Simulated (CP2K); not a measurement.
# N2 (nitrogen) at PBE/TZV2P-MOLOPT-PBE-GTH (core potential)

What is the energy change on altering one bond length of N2 (nitrogen) at PBE/TZV2P-MOLOPT-PBE-GTH (core potential)? 

The calculation is run with CP2K 2026.2.

3 further runs of the same task are left out: 3 set aside as unsound or not needed.

**1. The molecule**

N2 has 2 atoms, charge 0, and is taken as a singlet. SMILES: `N#N`. The coordinates come from a PBE0-D4/def2-TZVP relaxation.

Bond lengths: N1–N2 1.090 Å.

**2. The energy at PBE/TZV2P-MOLOPT-PBE-GTH (core potential)**

File qs.inp:

```
&GLOBAL
 PROJECT_NAME qs
 RUN_TYPE ENERGY
 PRINT_LEVEL MEDIUM
&END GLOBAL
&FORCE_EVAL
 METHOD Quickstep
 &DFT
  BASIS_SET_FILE_NAME BASIS_MOLOPT_UZH
  POTENTIAL_FILE_NAME POTENTIAL_UZH
  &QS
   METHOD GPW
   EPS_DEFAULT 1.0E-10
  &END QS
  &MGRID
   CUTOFF 400
   REL_CUTOFF 50
   NGRIDS 4
  &END MGRID
  ! no periodic images
  &POISSON
   PERIODIC NONE
   POISSON_SOLVER MULTIPOLE
  &END POISSON
  &SCF
   SCF_GUESS ATOMIC
   EPS_SCF 1.0E-06
   MAX_SCF 100
   ADDED_MOS 5
   &DIAGONALIZATION
    ALGORITHM STANDARD
   &END DIAGONALIZATION
   &MIXING
    METHOD DIRECT_P_MIXING
    ALPHA 0.4
   &END MIXING
  &END SCF
  ! exchange and correlation
  &XC
   &XC_FUNCTIONAL PBE
   &END XC_FUNCTIONAL
  &END XC
  &PRINT
   &MOMENTS
    PERIODIC F
    REFERENCE COM
    MAX_MOMENT 1
   &END MOMENTS
   &MO ON
    ENERGIES T
    OCCUPATION_NUMBERS T
    NDIGITS 6
    &EACH
     QS_SCF 0
    &END EACH
    ADD_LAST NUMERIC
   &END MO
   &HIRSHFELD OFF
   &END HIRSHFELD
  &END PRINT
 &END DFT
 &SUBSYS
  &CELL
   ABC 7.9 7.3 7.5
   PERIODIC NONE
  &END CELL
  &COORD
   N      4.415500     3.499700     3.989800
   N      3.484500     3.800300     3.510200
  &END COORD
  &KIND N
   BASIS_SET TZV2P-MOLOPT-PBE-GTH-q5
   POTENTIAL GTH-PBE-q5
  &END KIND
 &END SUBSYS
&END FORCE_EVAL
```

The run is started by

```
$ OMP_NUM_THREADS=1 cp2k.psmp qs.inp > qs.out
```

What it wrote:

```text
CP2K| version string:                                       CP2K version 2026.2
[...]
 GLOBAL| Method name                                                        CP2K
[...]
 GLOBAL| Run type                                                         ENERGY
[...]
 DFT| Spin restricted Kohn-Sham (RKS) calculation                            RKS
 DFT| Multiplicity                                                             1
[...]
 DFT| Charge                                                                   0
[...]
 FUNCTIONAL| PBE:
 QS| Method:                                                                 GPW
[...]
 QS| Density cutoff [a.u.]:                                                200.0
[...]
 QS| Relative density cutoff [a.u.]:                                        25.0
[...]
                             - Atoms:                                          2
[...]
                             - Spherical basis functions:                     58
[...]
 Number of electrons:                                                         10
[...]
     1 P_Mix/Diag. 0.40E+00    0.5     0.60981545       -19.6291378807 -1.96E+01
[...]
    10 DIIS/Diag.  0.37E-06    0.5     0.00000067       -19.9035905050 -2.78E-08
  *** SCF run converged in    10 steps ***
[...]
  Overlap energy of the core charge distribution:               0.00000352582172
  Self energy of the core charge distribution:                -49.69502287300324
  Core Hamiltonian energy:                                     14.29806428351747
  Hartree energy:                                              20.40877737778365
  Exchange-correlation energy:                                 -4.91541281910080
  Total energy:                                               -19.90359050498119
[...]
                     Mulliken Population Analysis
 #  Atom  Element  Kind  Atomic population                           Net charge
       1     N        1          5.000000                              0.000000
       2     N        1          5.000000                             -0.000000
 # Total charge                             10.000000                  0.000000
[...]
  Dipole moment [Debye]
    X= -0.4203961E-10 Y=  0.1320990E-10 Z= -0.2252219E-10  Total=      0.0000000
 ENERGY| Total FORCE_EVAL ( QS ) energy [hartree]            -19.903590504981189
[...]
```

It took 6.3 s on 1 thread of Arm Neoverse V1, shared host; peak memory 0.42 GiB.

**3. The distorted shape at the same level**

File calc.inp:

```
&GLOBAL
 PROJECT_NAME calc
 RUN_TYPE ENERGY
 PRINT_LEVEL MEDIUM
&END GLOBAL
&FORCE_EVAL
 METHOD Quickstep
 &DFT
  BASIS_SET_FILE_NAME BASIS_MOLOPT_UZH
  POTENTIAL_FILE_NAME POTENTIAL_UZH
  # Quickstep
  &QS
   METHOD GPW
   EPS_DEFAULT 1.0E-10
  &END QS
  # plane-wave cutoff in Ry
  &MGRID
   CUTOFF 400
   REL_CUTOFF 50
   NGRIDS 4
  &END MGRID
  &POISSON
   PERIODIC NONE
   POISSON_SOLVER MULTIPOLE
  &END POISSON
  &SCF
   SCF_GUESS ATOMIC
   EPS_SCF 1.0E-06
   MAX_SCF 50
   &OT
    MINIMIZER DIIS
    PRECONDITIONER FULL_ALL
   &END OT
   &OUTER_SCF
    EPS_SCF 1.0E-06
    MAX_SCF 5
   &END OUTER_SCF
  &END SCF
  &XC
   &XC_FUNCTIONAL PBE
   &END XC_FUNCTIONAL
  &END XC
  &PRINT
   &MOMENTS
    PERIODIC F
    REFERENCE COM
    MAX_MOMENT 1
   &END MOMENTS
   &MO_CUBES
    NLUMO 3
    NHOMO -1
    WRITE_CUBE F
   &END MO_CUBES
   &HIRSHFELD OFF
   &END HIRSHFELD
  &END PRINT
 &END DFT
 &SUBSYS
  &CELL
   ABC 8.7 7.5 7.9
   PERIODIC NONE
  &END CELL
  &COORD
   SCALED T
   N    0.59631011   0.46392807   0.55463785
   N    0.40368989   0.53607193   0.44536215
  &END COORD
  &KIND N
   BASIS_SET TZV2P-MOLOPT-PBE-GTH-q5
   POTENTIAL GTH-PBE-q5
  &END KIND
 &END SUBSYS
&END FORCE_EVAL
```

The run is started by

```
$ OMP_NUM_THREADS=1 cp2k.psmp -i calc.inp -o calc.out
```

What it wrote:

```text
CP2K| version string:                                       CP2K version 2026.2
[...]
 GLOBAL| Method name                                                        CP2K
[...]
 GLOBAL| Run type                                                         ENERGY
[...]
 DFT| Spin restricted Kohn-Sham (RKS) calculation                            RKS
 DFT| Multiplicity                                                             1
[...]
 DFT| Charge                                                                   0
[...]
 FUNCTIONAL| PBE:
 QS| Method:                                                                 GPW
[...]
 QS| Density cutoff [a.u.]:                                                200.0
[...]
 QS| Relative density cutoff [a.u.]:                                        25.0
[...]
                             - Atoms:                                          2
[...]
                             - Spherical basis functions:                     58
[...]
 Number of electrons:                                                         10
[...]
     1 OT DIIS     0.15E+00    0.6     0.16891051       -18.9748982965 -1.90E+01
[...]
    31 OT DIIS     0.15E+00    0.6     0.00000096       -19.5264217808 -5.55E-11
  *** SCF run converged in    31 steps ***
[...]
  Overlap energy of the core charge distribution:               0.00000000000000
  Self energy of the core charge distribution:                -49.69502287300324
  Core Hamiltonian energy:                                     13.07210628872013
  Hartree energy:                                              21.55842516825183
  Exchange-correlation energy:                                 -4.46193036473600
  Total energy:                                               -19.52642178076728
[...]
                     Mulliken Population Analysis
 #  Atom  Element  Kind  Atomic population                           Net charge
       1     N        1          5.000001                             -0.000001
       2     N        1          4.999999                              0.000001
 # Total charge                             10.000000                 -0.000000
[...]
  Dipole moment [Debye]
    X= -0.1155278E-04 Y=  0.6318373E-05 Z= -0.2406736E-05  Total=      0.0000134
[...]
 HOMO - LUMO gap [eV] :    1.562134
 ENERGY| Total FORCE_EVAL ( QS ) energy [hartree]            -19.526421780767276
[...]
```

It took 21 s on 1 thread of Arm Neoverse V1, shared host; peak memory 0.48 GiB.

**4. What came out**

At PBE/TZV2P-MOLOPT-PBE-GTH (core potential):

| quantity | value |
| --- | --- |
| first shape: total energy | -19.90359 Eh |
| first shape: dipole moment | 0.00 D |
| first shape: HOMO energy | -10.27 eV |
| first shape: LUMO energy | -1.79 eV |
| first shape: HOMO–LUMO gap | 8.48 eV |
| distorted shape: total energy | -19.52642 Eh |
| distorted shape: dipole moment | 0.00 D |
| distorted shape: HOMO energy | -8.09 eV |
| distorted shape: LUMO energy | -6.53 eV |
| distorted shape: HOMO–LUMO gap | 1.56 eV |
| energy change with the N1–N2 bond stretched from 1.090 to 1.961 Å | 10.263 eV |

With the N1–N2 bond stretched from 1.090 to 1.961 Å the energy rises by 10.26 eV (990 kJ/mol). The first shape isn't relaxed at this level, so the change isn't measured from a minimum. A restricted reference can't describe the breaking bond well at this length.
